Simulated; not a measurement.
Reaction (SMILES): CN (CH5N) -> [CH2]N (CH4N) + H atom (the C-H bond breaks)

Wanted: bond dissociation energy (electronic), in kcal/mol. Terms: non-relativistic; 6-31G* and kin with 6d, 5d where marked; no dispersion term unless named; frozen cores in correlated levels; spin-orbit terms left out; open shells spin-unrestricted. CBS(X,Y): correlation extrapolated as X^-3; Hartree-Fock from the larger set. The bracket is a focal-point correction in the basis named. First-principles rows: single points at B3LYP-D3(BJ) geometries.

```tsv
species	coefficient	E at MP2/6-31G*, Eh	E at B3LYP/def2-TZVPD, Eh
CN (CH5N)	-1	-95.50640	-95.90299
[CH2]N (CH4N)	+1	-94.86022	-95.24698
H atom	+1	-0.49823	-0.50215
```

Coupled cluster is a level with limits of its own, used here on species with T1 under 0.025 (0.045 for open shells) and stable references: RI-MP2/CBS(aug-cc-pVTZ,aug-cc-pVQZ)+[CCSD(T)-MP2]/aug-cc-pVTZ. Value to compare with, RI-MP2/CBS(aug-cc-pVTZ,aug-cc-pVQZ)+[CCSD(T)-MP2]/aug-cc-pVTZ: 100.6 kcal/mol. 1 Eh = 627.5095 kcal/mol.

**Question.** Work the quantity out at each level, and compare with RI-MP2/CBS(aug-cc-pVTZ,aug-cc-pVQZ)+[CCSD(T)-MP2]/aug-cc-pVTZ.

**Answer.** 
- MP2/6-31G*: the sum of coefficient times E is 0.14795 Eh, or 92.84 kcal/mol. Result: 92.8 kcal/mol. Its difference against RI-MP2/CBS(aug-cc-pVTZ,aug-cc-pVQZ)+[CCSD(T)-MP2]/aug-cc-pVTZ is -7.8 kcal/mol.
- B3LYP/def2-TZVPD: the sum of coefficient times E is 0.15386 Eh, or 96.55 kcal/mol. Result: 96.5 kcal/mol. Its difference against RI-MP2/CBS(aug-cc-pVTZ,aug-cc-pVQZ)+[CCSD(T)-MP2]/aug-cc-pVTZ is -4.1 kcal/mol.
